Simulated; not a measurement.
bcc Cs was calculated with HSE06 (plane waves, PAW).

Run with plane-wave cutoff 520 eV, 8×8×8 k mesh, Fermi–Dirac smearing of a width set by the program, scalar-relativistic PAW data made under PBE.

Computed at the level's own relaxed cell.

Hill averages of the elastic tensor: K = 1.9 GPa, G = 0.5 GPa. Volume 121.811 Å³/atom, mean atomic mass 132.905 u.

Q: Work out the density, the sound velocities of a polycrystal and the elastic Debye temperature from these rounded moduli.

A: ρ = 1.66054 × 132.905/121.811 = 1.812 g/cm³. v_l = √[(K + 4G/3)/ρ] = 1.190 km/s and v_t = √(G/ρ) = 0.525 km/s. The mean follows from 3/v_m³ = 1/v_l³ + 2/v_t³: v_m = 0.593 km/s. Θ_D = (ħ/k_B) v_m (6π²/V)^(1/3) = 76.38 K Å s/km × 0.593 × 0.7863 Å⁻¹ = 36 K, counting all atoms of the cell. G is given to one digit only, so the velocities and Θ_D are rough.

Note: hybrids on metals are sensitive to the k mesh.
